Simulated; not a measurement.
Input for the program: U-wB97X-V/aug-cc-pVTZ on LiF, a point of a bond scan (R = 2.733 Å).

Input:
```yaml
crystal:
  periodic: [false, false, false]
  atoms:
    - {symbol: Li, position_ang: [-0.00000000, -0.00000000, -1.17123669]}
    - {symbol: F, position_ang: [0.00000000, 0.00000000, 1.56164892]}
basis:
  gaussian:
    orbitals: aug-cc-pVTZ
hamiltonian:
  xc: {name: wB97X-V}
magnetization: {spin_polarized: true, initial_magnetization: 0}
```

The log:

```
Functional definition: wB97X-V
[...]
integrals: 0.02 GiB planned
360 factors; their error is unknown
integrals: 0.06 GiB planned
144 factors; integrals over basis functions are off by at most 1.3e-4 eV
mean field: 0.32 GiB planned
mean field evaluation 1: about -2916.6330 eV, gradient 3.4e1 eV
mean field evaluation 2: about -2845.6975 eV, gradient 1.2e2 eV
mean field evaluation 4: about -2920.7517 eV, gradient 1.3e0 eV
mean field evaluation 8: about -2920.7664 eV, gradient 2.1e-2 eV
mean field evaluation 16: about -2920.7440 eV, gradient 1.8e-5 eV
mean field -2920.74398479 eV, -107.3353616895 hartree, gradient 1.8e-5 eV, S^2 0.000000; 0 other end points of the search recorded, 0 dependent functions left out
reference -2920.74398282 eV, -107.3353616173 hartree; 6, 6 occupied and 86, 86 virtual orbitals, 360 factors
Total energy: -2920.74398282 eV, -107.3353616173 hartree
```

Self-consistency was reached.

Cost: around 4 core-seconds (rough).
